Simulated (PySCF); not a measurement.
# One shape, several levels: doublet CH3Cl+

We compute a comparison of 5 runs (UMP2/STO-6G, NEVPT2(3,3)/STO-6G, UCISD/STO-6G, ROCCSD(T)/STO-6G, FCI/STO-6G) of doublet CH3Cl+. 

The results are computed with PySCF 2.14.0.

8 further runs of the same task are left out: 8 set aside as unsound or not needed.

## Step 1: The system as given

CH3Cl+: 5 atoms, total charge +1, spin state doublet. SMILES of the parent species: `CCl`. The shape is that of a PBE0-D4/def2-TZVP optimisation. That shape belongs to the parent species and isn't relaxed for this state.

Bond lengths: C1–Cl2 1.773 Å, C1–H3 1.087 Å, C1–H4 1.088 Å, C1–H5 1.088 Å. Angles: Cl2–C1–H3 108.7°, Cl2–C1–H4 108.7°, Cl2–C1–H5 108.6°, H3–C1–H4 110.3°, H3–C1–H5 110.3°, H4–C1–H5 110.3°.

## Step 2: The energy at UMP2/STO-6G (run 1)

Input file run.py:

```python
from pyscf import gto, scf, mp

mol = gto.Mole()
mol.atom = '''
C     -0.120900     0.010000     0.051300
Cl     1.469400    -0.290800    -0.672500
H     -0.284800    -0.715400     0.844700
H     -0.880000    -0.097100    -0.720100
H     -0.133800     1.019700     0.455100
'''
mol.verbose = 4
mol.spin = 1
mol.basis = 'sto-6g'
mol.charge = 1
mol.max_memory = 1860
mol.build()

calc0 = scf.UHF(mol)
calc0.conv_tol = 1e-10
calc0.kernel()
if not calc0.converged:
    calc0 = calc0.newton().run(calc0.mo_coeff, calc0.mo_occ)

pt = mp.MP2(calc0, frozen=6).run()
e_final = pt.e_tot
print('E(%s) = %.9f' % ('MP2', e_final))
```

Launch:

```sh
OMP_NUM_THREADS=1 python run.py
```

What it wrote:

```text
PySCF version 2.14.0

[INPUT] num. atoms = 5
[INPUT] num. electrons = 25
[INPUT] charge = 1
[INPUT] spin (= nelec alpha-beta = 2S) = 1
[INPUT] symmetry False subgroup None
[INPUT] Mole.unit = angstrom
[INPUT] Symbol           X                Y                Z      unit          X                Y                Z       unit  Magmom
[INPUT]  1 C     -0.120900000000   0.010000000000   0.051300000000 AA   -0.228467888460   0.018897261246   0.096942950190 Bohr   0.0
[INPUT]  2 Cl     1.469400000000  -0.290800000000  -0.672500000000 AA    2.776763567436  -0.549532357024  -1.270840818770 Bohr   0.0
[INPUT]  3 H     -0.284800000000  -0.715400000000   0.844700000000 AA   -0.538194000276  -1.351910069514   1.596251657420 Bohr   0.0
[INPUT]  4 H     -0.880000000000  -0.097100000000  -0.720100000000 AA   -1.662958989617  -0.183492406695  -1.360791782299 Bohr   0.0
[INPUT]  5 H     -0.133800000000   1.019700000000   0.455100000000 AA   -0.252845355467   1.926953729219   0.860014359290 Bohr   0.0

[... 26 lines left out ...]
WARN: beta  nocc = 12  HOMO -0.373266566739825 >= LUMO -0.373241296753867
[... 50 lines left out ...]
converged SCF energy = -497.152966365281  <S^2> = 0.75287369  2S+1 = 2.0028716
[... 1 line left out ...]
******** <class 'pyscf.mp.ump2.UMP2'> ********
nocc = (np.int64(7), np.int64(6)), nmo = (11, 11)
frozen orbitals 6
E(UMP2) = -497.212454669435  E_corr = -0.0594883041537441
E(SCS-UMP2) = -497.219508880048  E_corr = -0.0665425147667873
E_corr(same-spin) = -0.00558859640504491
E_corr(oppo-spin) = -0.0538997077486992
E(MP2) = -497.212454669
```

Wall time 1.3 s (1 thread of Arm Neoverse N1, shared host); peak memory 0.12 GiB.

## Step 3: A single-point energy at NEVPT2(3,3)/STO-6G (run 2)

Input file start.xyz:

```xyz
5
CH3Cl
C     -0.120900     0.010000     0.051300
Cl     1.469400    -0.290800    -0.672500
H     -0.284800    -0.715400     0.844700
H     -0.880000    -0.097100    -0.720100
H     -0.133800     1.019700     0.455100
```

Input file input.py:

```python
import numpy
from pyscf import gto, scf, mp, mcscf, mrpt

molecule = gto.Mole()
molecule.atom = 'start.xyz'
molecule.basis = 'sto-6g'
molecule.max_memory = 1860
molecule.charge = 1
molecule.spin = 1
molecule.verbose = 3
molecule.build()

myscf = scf.ROHF(molecule)
myscf.conv_tol = 1e-10
myscf.kernel()
if not myscf.converged:
    myscf = myscf.newton().run(myscf.mo_coeff, myscf.mo_occ)

pt = mp.MP2(scf.addons.convert_to_uhf(myscf)).run()
noons, natorbs = mcscf.addons.make_natural_orbitals(pt)
print('natural occupations', numpy.round(noons[:40], 4))
cas = mcscf.CASSCF(myscf, 3, 3)
cas.fix_spin_(ss=0.75)
cas.natorb = True
cas.kernel(natorbs)
e_pt2 = mrpt.NEVPT(cas).kernel()
e_final = cas.e_tot + e_pt2
print(f'total energy: {e_final:.8f} hartree')
```

Launch:

```sh
OMP_NUM_THREADS=1 python input.py
```

What it wrote:

```text
converged SCF energy = -497.152274455706
E(UMP2) = -497.212410402945  E_corr = -0.0601359472390418
E(SCS-UMP2) = -497.219480199975  E_corr = -0.0672057442683753
natural occupations [2.     2.     2.     2.     2.     2.     1.9996 1.9995 1.9905 1.9876
 1.9868 1.9864 1.0016 0.016  0.0115 0.0111 0.0094]
CASSCF energy = -497.165081854704
CASCI E = -497.165081854704  E(CI) = -4.23552176862461  S^2 = 0.7500000
Sr    (-1)',   E = -0.00002589907114
Si    (+1)',   E = -0.00270684301156
Sijrs (0)  ,   E = -0.03479310277338
Sijr  (+1) ,   E = -0.00300681651125
Srsi  (-1) ,   E = -0.00155169906981
Srs   (-2) ,   E = -0.00007774316384
Sij   (+2) ,   E = -0.00163796427059
Sir   (0)' ,   E = -0.00777964306672
Nevpt2 Energy = -0.051579710938287
total energy: -497.21666157 hartree
```

Run time: 1.6 s. Hardware: 1 thread of Arm Neoverse N1, shared host; peak memory 0.12 GiB.

Runs 3 to 4 aren't shown in full; the table further down has their settings and results.

## Step 4: The energy at FCI/STO-6G (run 5)

Input file input.py:

```python
from pyscf import gto, mcscf

mol = gto.Mole()
mol.atom = '''
C     -0.228468     0.018897     0.096943
Cl     2.776764    -0.549532    -1.270841
H     -0.538194    -1.351910     1.596252
H     -1.662959    -0.183492    -1.360792
H     -0.252845     1.926954     0.860014
'''
mol.verbose = 3
mol.spin = 1
mol.max_memory = 1860
mol.charge = 1
mol.unit = 'bohr'
mol.basis = 'sto-6g'
mol.build()

mf = mol.ROHF()
mf.conv_tol = 1e-10
mf.kernel()
if not mf.converged:
    mf = mf.newton().run(mf.mo_coeff, mf.mo_occ)

cas = mcscf.CASCI(mf, mf.mo_coeff.shape[-1] - 6, (mol.nelec[0] - 6, mol.nelec[1] - 6))  # full CI above the frozen core
cas.fix_spin_(ss=0.75)
cas.kernel()
etot = cas.e_tot
print('Final energy', etot)
```

Launch:

```sh
OMP_NUM_THREADS=1 python input.py
```

What it wrote:

```text
converged SCF energy = -497.152274497702
CASCI E = -497.235586979699  E(CI) = -41.2576573261118  S^2 = 0.7500000
Final energy -497.2355869796987
```

Run time: 4.2 s. Hardware: 1 thread of Arm Neoverse N1, shared host; peak memory 0.15 GiB.

## Step 5: All runs side by side

| run | level | frozen core orbitals | active selection | energy (Eh) | correlation energy (mEh) | ⟨S²⟩ | wall time |
| --- | --- | --- | --- | --- | --- | --- | --- |
| 1 | UMP2/STO-6G | 6 | – | -497.212455 | -59.5 | 0.753 | 1.3 s |
| 2 | NEVPT2(3,3)/STO-6G | – | mp2 natural orbitals | -497.216662 | – | – | 1.6 s |
| 3 | UCISD/STO-6G | 6 | – | -497.231800 | -78.8 | 0.753 | 1.2 s |
| 4 | ROCCSD(T)/STO-6G | 6 | – | -497.235309 | -83.0 | 0.750 | 1.5 s |
| 5 | FCI/STO-6G | 6 | – | -497.235587 | -83.3 | – | 4.2 s |

## Step 6: What came out

| quantity | value |
| --- | --- |
| run 5: total energy | -497.23559 Eh |
| run 5: correlation energy (6 core orbitals frozen) | -83.3 mEh |

In words: Against full CI in this basis: UMP2 +23.1 mEh; UCISD +3.8 mEh; ROCCSD(T) +0.3 mEh. In runs 1, 2, 3, 4, 5 the basis is minimal, so the values are rough. All runs together took 9.8 s, the longest 4.2 s.
